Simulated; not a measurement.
**Interlayer binding energy of 1T (CdI2-type) HfTe2 (structure not from a measured cell) at several levels of theory**

No measured value is used here.

Problem. Put these levels in order of the interlayer binding energy that they give for 1T (CdI2-type) HfTe2 (structure not from a measured cell), smallest first: PBE, PBE-D4, PBEsol.

Solution. PBE (1.8 meV/Å²), PBEsol (9.6 meV/Å²), PBE-D4 (26.2 meV/Å²)

Unless a cell is named, each level is at its own relaxed cell (PBE 32.92, PBEsol 28.70, PBE-D4 29.13 Å³/atom).

Density-functional levels without +SOC have no spin–orbit coupling. PBEsol, PBE: the cell comes from a level without a dispersion term, which matters for the spacing of layers, chains or molecules. PBEsol, PBE, PBE-D4: the relaxation could not lower the start's symmetry, so the cell can be a saddle point above a distorted one. Each level is taken at its own relaxed cell. The program's density-functional and Hartree–Fock values are scalar-relativistic unless marked +SOC, with PAW data made under PBE.
